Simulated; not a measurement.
# Width of the whole s-p valence band of cubic BN at several levels of theory

No measured value is used here.

| level (code) | value (eV) | cell (Å³/atom) |
|---|---|---|
| LDA | ? | 5.91 |
| PBE | 20.22 | 5.91 |
| PBEsol | 20.24 | 5.91 |
| RPBE | 20.29 | 5.91 |
| PBE-D3(BJ) | 20.31 | 5.86 |
| rVV10 | ? | 6.02 |
| r²SCAN | 21.28 | 5.91 |
| dielectric-dependent PBE hybrid | 21.88 | 5.91 |
| HSE06 | 22.09 | 5.91 |
| PBE0 | 22.13 | 5.91 |
| r²SCAN0 | ? | 5.91 |
| Hartree–Fock | ? | 5.91 |

Question: What belongs in the gaps?

Answer: 
- LDA, value (eV): 20.07
- rVV10, value (eV): 19.89
- r²SCAN0, value (eV): 22.80
- Hartree–Fock, value (eV): 27.34

Widths are read from band energies on the run's k points.  The dielectric-dependent PBE hybrid took an exact-exchange fraction of 0.217 (1/ε∞ as computed). Values are at the measured cell; PBE-D3(BJ) at the level's own equilibrium cell; rVV10 at the level's own equilibrium cell. Cutoffs and k meshes differ between the levels. The program's density-functional and Hartree–Fock values are scalar-relativistic unless marked +SOC, with PAW data made under PBE.
